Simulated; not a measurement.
**InS (Pnnm, No. 58)**

Computed with PBE-D4 (plane waves, PAW).

Settings: plane-wave cutoff 500 eV, scalar-relativistic PAW data made under PBE.

Cell (relaxed at this level):

```cif
data_In4S4
_chemical_formula_sum 'In4 S4'
_space_group_name_H-M_alt 'P 1'
_space_group_IT_number 1
_cell_length_a 4.35309
_cell_length_b 10.77516
_cell_length_c 3.96922
_cell_angle_alpha 90.000
_cell_angle_beta 90.000
_cell_angle_gamma 90.000
loop_
_space_group_symop_operation_xyz
  'x, y, z'
loop_
_atom_site_label
_atom_site_type_symbol
_atom_site_fract_x
_atom_site_fract_y
_atom_site_fract_z
_atom_site_occupancy
In1 In 0.38158 0.62007 0.50000 1
In2 In 0.61842 0.37993 0.50000 1
In3 In 0.88158 0.87993 0.00000 1
In4 In 0.11842 0.12007 0.00000 1
S1 S 0.50627 0.84953 0.50000 1
S2 S 0.49373 0.15047 0.50000 1
S3 S 0.00627 0.65047 0.00000 1
S4 S 0.99373 0.34953 0.00000 1
```

```json
{
 "equilibrium_volume_per_atom": "23.27 Å³/atom"
}
```

Spin–orbit coupling is not included.

The computed numbers hold no vibrational or temperature effects.

Computing time: roughly 6 core-minutes.
